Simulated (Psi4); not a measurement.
# wB97X-V/6-311+G(d,p) run of C3H2O (propiolaldehyde)

Aim: the energy change on altering one bond length of C3H2O (propiolaldehyde) at wB97X-V/6-311+G**, from 2 runs. 

The calculation is run with Psi4 1.11.

## Step 1: The molecule

C3H2O: 6 atoms, total charge 0, spin state singlet. SMILES: `C#CC=O`. The coordinates come from a PBE0-D4/def2-TZVP relaxation.

Bond lengths: C1–C2 1.202 Å, C2–C3 1.444 Å, C3–O4 1.202 Å, C1–H5 1.066 Å, C3–H6 1.106 Å. Angles: C1–C2–C3 177.4°, C2–C3–O4 123.9°, C2–C1–H5 178.9°, C2–C3–H6 114.4°, O4–C3–H6 121.7°.

## Step 2: The energy at wB97X-V/6-311+G(d,p)

The input, c3h2o.json:

```json
{
 "schema_name": "qcschema_input",
 "schema_version": 1,
 "molecule": {
  "schema_name": "qcschema_molecule",
  "schema_version": 2,
  "symbols": ["C", "C", "C", "O", "H", "H"],
  "geometry": [-0.68426983, 2.01879442, -1.94981942, -0.18179165, 0.38852769, -0.45088865, 0.51551729, -1.5021433, 1.38781487, -0.60301161, -3.45800984, 1.68072242, -1.15896903, 3.44383689, -3.29095805, 2.1920823, -1.01232628, 2.53601246],
  "molecular_charge": 0,
  "molecular_multiplicity": 1,
  "fix_symmetry": "c1"
 },
 "driver": "energy",
 "model": {
  "method": "wb97x-v",
  "basis": "6-311+G**"
 },
 "keywords": {
  "puream": true,
  "e_convergence": 1e-09,
  "d_convergence": 1e-08,
  "scf_type": "pk",
  "dft_radial_points": 99,
  "dft_spherical_points": 590
 }
}
```

The run is started by

```console
$ psi4 --qcschema c3h2o.json -n 1 --memory 1600MB
```

stdout:

```text
[...]
  Running in c1 symmetry.
[...]
  Nuclear repulsion =   89.271270731418667
[...]
  Multiplicity = 1
[...]
  Nalpha       = 14
  Nbeta        = 14
[...]
    Number of basis functions: 100
[...]
   @RKS iter   1:  -190.50409197424867   -9.05387e-01   5.69627e-03 ADIIS/DIIS
[...]
   @RKS iter  13:  -190.63777553972557   -2.21689e-12   2.47486e-09 DIIS
[...]
    Orbital Energies [Eh]
    ---------------------
    Doubly Occupied:
       1A    -19.234616     2A    -10.395519     3A    -10.308474
       4A    -10.299425     5A     -1.210118     6A     -0.929794
       7A     -0.808981     8A     -0.679843     9A     -0.641302
      10A     -0.583460    11A     -0.541048    12A     -0.419811
      13A     -0.417419    14A     -0.396464
[...]
  @RKS Final Energy:  -190.63777553972557
   => Energetics <=
    Nuclear Repulsion Energy =             89.2712707314186673
    One-Electron Energy =                -434.1652185004949160
    Two-Electron Energy =                 171.9795695560143258
    DFT Exchange-Correlation Energy =     -17.8370576319081806
    Empirical Dispersion Energy =           0.0000000000000000
    VV10 Nonlocal Energy =                  0.1136603052445418
    Total Energy =                       -190.6377755397255669
[...]
 Multipole Moments:
 ------------------------------------------------------------------------------------
     Multipole            Electronic (a.u.)      Nuclear  (a.u.)        Total (a.u.)
 ------------------------------------------------------------------------------------
 L = 1.  Multiply by 2.5417464519 to convert [e a0] to [Debye]
 Dipole X            :         -0.3280850            0.7469126            0.4188276
 Dipole Y            :         -0.9000465            1.9709284            1.0708819
 Dipole Z            :          0.2978654           -0.6274852           -0.3296198
 Magnitude           :                                                    1.1961830
[...]
```

The result, in JSON:

```text
{
 "driver": "energy",
 "model": {
  "method": "wb97x-v",
  "basis": "6-311+G**"
 },
 "success": true,
 "return_result": -190.63777553972557,
 "properties": {
  "calcinfo_nbasis": 100,
  "calcinfo_nmo": 100,
  "calcinfo_nalpha": 14,
  "calcinfo_nbeta": 14,
  "calcinfo_natom": 6,
  "nuclear_repulsion_energy": 89.27127073141867,
  "return_energy": -190.63777553972557,
  "scf_one_electron_energy": -434.1652185004949,
  "scf_two_electron_energy": 171.97956955601433,
  "scf_vv10_energy": 0.11366030524454183,
  "scf_xc_energy": -17.83705763190818,
  "scf_dipole_moment": [0.41882757123011866, 1.0708819121051218, -0.3296197869783166],
  "scf_total_energy": -190.63777553972557,
  "scf_iterations": 13
 }
}
```

Wall time 2.3 min (1 thread of Intel Xeon Platinum 8259CL at 2.50GHz (Skylake/Cascade Lake), shared host); peak memory 0.8 GiB.

## Step 3: The distorted shape at the same level

The input, calc.inp:

```
memory 1600 MB

molecule m {
  0 1
  C      0.348168     2.310279    -1.217797
  C      0.614068     1.447579    -0.424597
  C      0.983068     0.447079     0.548403
  O     -0.319100    -1.829900     0.889400
  H      0.096968     3.064379    -1.927497
  H      1.870268     0.706279     1.156003
  symmetry c1
}

set globals {
  basis                6-311+G**
  puream               true
  e_convergence        1e-09
  d_convergence        1e-08
  scf_type             pk
  dft_radial_points    99
  dft_spherical_points 590
}

energy("wb97x-v")
print_variables()
```

The run is started by

```console
$ psi4 -n 1 calc.inp calc.out
```

calc.out:

```text
[...]
  Running in c1 symmetry.
[...]
  Nuclear repulsion =   70.914948251721398
[...]
  Multiplicity = 1
[...]
  Nalpha       = 14
  Nbeta        = 14
[...]
    Number of basis functions: 100
[...]
   @RKS iter   1:  -189.69155167199224   -9.96827e-01   1.01823e-02 ADIIS/DIIS
[...]
   @RKS iter  21:  -190.29790412832281   -9.03242e-11   7.31956e-09 DIIS
[...]
    Orbital Energies [Eh]
    ---------------------
    Doubly Occupied:
       1A    -19.254511     2A    -10.408944     3A    -10.350789
       4A    -10.339312     5A     -0.981209     6A     -0.971818
       7A     -0.861236     8A     -0.706282     9A     -0.620160
      10A     -0.485730    11A     -0.476540    12A     -0.385369
      13A     -0.385273    14A     -0.374574
[...]
  @RKS Final Energy:  -190.29790412832281
   => Energetics <=
    Nuclear Repulsion Energy =             70.9149482517213983
    One-Electron Energy =                -397.4434581150530903
    Two-Electron Energy =                 153.7142975643341174
    DFT Exchange-Correlation Energy =     -17.5992744329778930
    Empirical Dispersion Energy =           0.0000000000000000
    VV10 Nonlocal Energy =                  0.1155826036526465
    Total Energy =                       -190.2979041283228128
[...]
 Multipole Moments:
 ------------------------------------------------------------------------------------
     Multipole            Electronic (a.u.)      Nuclear  (a.u.)        Total (a.u.)
 ------------------------------------------------------------------------------------
 L = 1.  Multiply by 2.5417464519 to convert [e a0] to [Debye]
 Dipole X            :         -0.3689295            1.1388884            0.7699589
 Dipole Y            :         -0.4946105            2.6563397            2.1617291
 Dipole Z            :         -0.0013327           -0.7301314           -0.7314641
 Magnitude           :                                                    2.4085160
[...]
```

Wall time 3.6 min (1 thread of Intel Xeon Platinum 8259CL at 2.50GHz (Skylake/Cascade Lake), shared host); peak memory 0.9 GiB.

## Step 4: Summary of results

At wB97X-V/6-311+G**:

| quantity | value |
| --- | --- |
| first shape: total energy | -190.63778 Eh |
| first shape: dipole moment | 3.04 D |
| first shape: HOMO energy | -10.79 eV |
| first shape: LUMO energy | 0.02 eV |
| first shape: HOMO–LUMO gap | 10.81 eV |
| distorted shape: total energy | -190.29790 Eh |
| distorted shape: dipole moment | 6.12 D |
| distorted shape: HOMO energy | -10.19 eV |
| distorted shape: LUMO energy | -2.47 eV |
| distorted shape: HOMO–LUMO gap | 7.72 eV |
| energy change with the C3–O4 bond stretched from 1.202 to 2.645 Å | 9.248 eV |

What this shows: With the C3–O4 bond stretched from 1.202 to 2.645 Å the energy rises by 9.25 eV (213 kcal/mol). The first shape isn't relaxed at this level, so the change isn't measured from a minimum. A restricted reference can't describe the breaking bond well at this length.
